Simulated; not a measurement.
`N#COCF` and `FCOCF` differ in one atom or group.

PBE0-D4/def2-TZVP geometries, multiplicity 1. Each molecule was computed in one conformer, which needn't be the lowest.

```tsv
property	`N#COCF`
size of the dipole moment (PBE/def2-TZVPP) / D	4.15
LUMO energy (ωB97M-V/def2-TZVPP) / eV	2.30
HOMO–LUMO gap (PBE0/def2-TZVPP) / eV	9.68
HOMO–LUMO gap (B3LYP/def2-TZVPP) / eV	9.07
size of the dipole moment (B3LYP/def2-TZVPP) / D	4.24
HOMO–LUMO gap (ωB97M-V/def2-TZVPP) / eV	13.74
```

Task: Give the same properties after the change, and the shifts. (Best estimate.)

Result: Computed: 
```json
{"property": "size of the dipole moment (PBE/def2-TZVPP) / D", "`FCOCF`": "0.11", "shift": "-4.04"}
{"property": "LUMO energy (ωB97M-V/def2-TZVPP) / eV", "`FCOCF`": "3.08", "shift": "0.78"}
{"property": "HOMO–LUMO gap (PBE0/def2-TZVPP) / eV", "`FCOCF`": "10.94", "shift": "1.26"}
{"property": "HOMO–LUMO gap (B3LYP/def2-TZVPP) / eV", "`FCOCF`": "10.35", "shift": "1.28"}
{"property": "size of the dipole moment (B3LYP/def2-TZVPP) / D", "`FCOCF`": "0.11", "shift": "-4.13"}
{"property": "HOMO–LUMO gap (ωB97M-V/def2-TZVPP) / eV", "`FCOCF`": "14.95", "shift": "1.21"}
```

With PBE0 the HOMO falls by 0.34 eV and the LUMO rises by 0.91 eV, so the gap widens by about 1.25 eV. PBE moves the HOMO by -0.06 eV and ωB97M-V by -0.43 eV. Dipoles are sizes alone; their direction can turn.

B3LYP here is the variant with VWN-RPA as its local correlation; programs differ in this.

Positive LUMOs are unbound, so they and the gaps depend on the basis.

Wall-clock times of runs on species here (7 to 9 atoms): PBE0-D4/def2-TZVPP single point (2 runs), 1.5 to 1.8 s each; B97M-V/def2-TZVPP single point, 3.9 s; wB97M-V/def2-TZVPP single point (2 runs), 4.6 to 6 s each; PBE0-D4/def2-TZVP vibrational analysis, 60 s; PBE0-D4/def2-TZVP relaxation (2 runs), 23 s to 2.5 min each. They ran on 2 threads of AMD EPYC 7R13 (where recorded). Some hosts were shared, and the program was a development build.
